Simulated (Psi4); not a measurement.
# C2H4P+ (SMILES C1=C[PH2+]1) at PBE/def2-QZVP (density fitting, sweep point 5)

Aim: the energy change on altering one bond length of C2H4P+ at PBE/def2-QZVP (density fitting, sweep point 5), from 2 runs. 

The calculation is run with Psi4 1.11.

**1. Starting point**

The species is C2H4P+ (7 atoms), meant as a singlet with charge +1. SMILES: `C1=C[PH2+]1`. The coordinates come from a GFN2-xTB relaxation.

Bond lengths: C1–C2 1.328 Å, C1–P3 1.783 Å, C2–P3 1.782 Å, C1–H4 1.072 Å, C2–H5 1.072 Å, P3–H6 1.380 Å, P3–H7 1.380 Å. Some angles: C1–C2–P3 68.1°, C2–C1–P3 68.1°, C1–P3–C2 43.7°, C1–C2–H5 144.9°, P3–C2–H5 147.0°, C2–C1–H4 144.8°, P3–C1–H4 147.1°, C1–P3–H6 118.5°, C1–P3–H7 118.7°, C2–P3–H6 118.8°.

**2. A single-point energy at PBE/def2-QZVP (density fitting, sweep point 5)**

File input.dat:

```
memory 1600 MB

molecule mol {
  1 1
  C     -0.778470    -0.566580    -0.234630
  C     -0.248980     0.502140    -0.818500
  P      0.641320     0.041450     0.655330
  H     -1.561160    -1.297370    -0.289630
  H     -0.328630     1.179530    -1.645860
  H      0.433780     0.766330     1.810910
  H      1.842140    -0.625510     0.522380
  symmetry c1
}

set reference rks
set puream true
set scf_type df
set dft_radial_points 99
set dft_spherical_points 590

e_tot = energy('pbe/def2-QZVP')
```

Launch:

```bash
psi4 -i input.dat -o output.dat -n 1
```

output.dat:

```text
[...]
  Running in c1 symmetry.
[...]
  Nuclear repulsion =   99.413318340834124
[...]
  Multiplicity = 1
[...]
  Nalpha       = 15
  Nbeta        = 15
[...]
    Number of basis functions: 304
[...]
   @DF-RKS iter   1:  -419.03207613157275    4.27829e-01   2.88419e-03 DIIS/ADIIS
[...]
   @DF-RKS iter   9:  -419.39917120920575   -6.90264e-07   2.08199e-07 DIIS
[...]
    Orbital Energies [Eh]
    ---------------------
    Doubly Occupied:
       1A    -76.588225     2A    -10.167564     3A    -10.166828
       4A     -6.596446     5A     -4.812577     6A     -4.810927
       7A     -4.810412     8A     -1.025209     9A     -0.806194
      10A     -0.746690    11A     -0.691911    12A     -0.645599
      13A     -0.573800    14A     -0.518790    15A     -0.514607
[...]
  @DF-RKS Final Energy:  -419.39917120920575
   => Energetics <=
    Nuclear Repulsion Energy =             99.4133183408341239
    One-Electron Energy =                -765.7826704260390898
    Two-Electron Energy =                 281.9931767464400991
    DFT Exchange-Correlation Energy =     -35.0229958704409299
    Empirical Dispersion Energy =           0.0000000000000000
    VV10 Nonlocal Energy =                  0.0000000000000000
    Total Energy =                       -419.3991712092057469
[...]
 Multipole Moments:
 ------------------------------------------------------------------------------------
     Multipole            Electronic (a.u.)      Nuclear  (a.u.)        Total (a.u.)
 ------------------------------------------------------------------------------------
 L = 1.  Multiply by 2.5417464519 to convert [e a0] to [Debye]
 Dipole X            :          0.7620237           -0.6080926            0.1539311
 Dipole Y            :          0.0519081           -0.0421915            0.0097166
 Dipole Z            :          0.7747285           -0.6166390            0.1580896
 Magnitude           :                                                    0.2208653
[...]
```

It took 37 s on 1 thread of AMD EPYC 9R14 (Zen 4), shared host; peak memory 1.4 GiB.

**3. The distorted shape, same level**

File c2h4p.inp:

```
memory 1600 MB

molecule molecule1 {
  1 1
  C     -1.739168    -0.032989    -0.128265
  C     -1.209678     1.035731    -0.712135
  P     -0.319378     0.575041     0.761695
  H     -2.521858    -0.763779    -0.183265
  H     -1.289328     1.713121    -1.539495
  H     -0.526918     1.299921     1.917275
  H      1.842140    -0.625510     0.522380
  symmetry c1
}

set puream true
set scf_type df
set dft_radial_points 99
set dft_spherical_points 590

result = energy("pbe/def2-QZVP")
```

Launch:

```bash
psi4 -n 1 c2h4p.inp c2h4p.out
```

c2h4p.out:

```text
[...]
  Running in c1 symmetry.
[...]
  Nuclear repulsion =   96.127209447005512
[...]
  Multiplicity = 1
[...]
  Nalpha       = 15
  Nbeta        = 15
[...]
    Number of basis functions: 304
[...]
   @DF-RKS iter   1:  -418.75463235961803    5.24283e-01   3.17179e-03 DIIS/ADIIS
[...]
   @DF-RKS iter  11:  -419.28739374485855   -3.35793e-07   5.24650e-07 DIIS
[...]
    Orbital Energies [Eh]
    ---------------------
    Doubly Occupied:
       1A    -76.587282     2A    -10.166754     3A    -10.166011
       4A     -6.591177     5A     -4.807882     6A     -4.806164
       7A     -4.805246     8A     -1.019137     9A     -0.775517
      10A     -0.743440    11A     -0.683819    12A     -0.590507
      13A     -0.547414    14A     -0.508414    15A     -0.474858
[...]
  @DF-RKS Final Energy:  -419.28739374485855
   => Energetics <=
    Nuclear Repulsion Energy =             96.1272094470055123
    One-Electron Energy =                -759.4942493329491526
    Two-Electron Energy =                 278.9514919999973586
    DFT Exchange-Correlation Energy =     -34.8718458589122449
    Empirical Dispersion Energy =           0.0000000000000000
    VV10 Nonlocal Energy =                  0.0000000000000000
    Total Energy =                       -419.2873937448585480
[...]
 Multipole Moments:
 ------------------------------------------------------------------------------------
     Multipole            Electronic (a.u.)      Nuclear  (a.u.)        Total (a.u.)
 ------------------------------------------------------------------------------------
 L = 1.  Multiply by 2.5417464519 to convert [e a0] to [Debye]
 Dipole X            :          0.1600669            0.2460981            0.4061650
 Dipole Y            :          0.3532184           -0.5166262           -0.1634078
 Dipole Z            :          0.7809040           -0.7112119            0.0696922
 Magnitude           :                                                    0.4433161
[...]
```

Run time: 40 s. Hardware: 1 thread of AMD EPYC 9R14 (Zen 4), shared host; peak memory 1.3 GiB.

**4. Outcome**

Level: PBE/def2-QZVP (density fitting, sweep point 5).

```
                                                         quantity          value
                                        first shape: total energy  -419.39917 Eh
                                         first shape: HOMO energy      -14.00 eV
                                         first shape: LUMO energy       -7.90 eV
                                       first shape: HOMO–LUMO gap        6.10 eV
                                    distorted shape: total energy  -419.28739 Eh
                                     distorted shape: HOMO energy      -12.92 eV
                                     distorted shape: LUMO energy      -10.42 eV
                                   distorted shape: HOMO–LUMO gap        2.50 eV
energy change with the P3–H7 bond stretched from 1.380 to 2.484 Å       3.042 eV
```

With the P3–H7 bond stretched from 1.380 to 2.484 Å the energy rises by 3.04 eV (293 kJ/mol). The first shape isn't relaxed at this level, so the change isn't measured from a minimum.
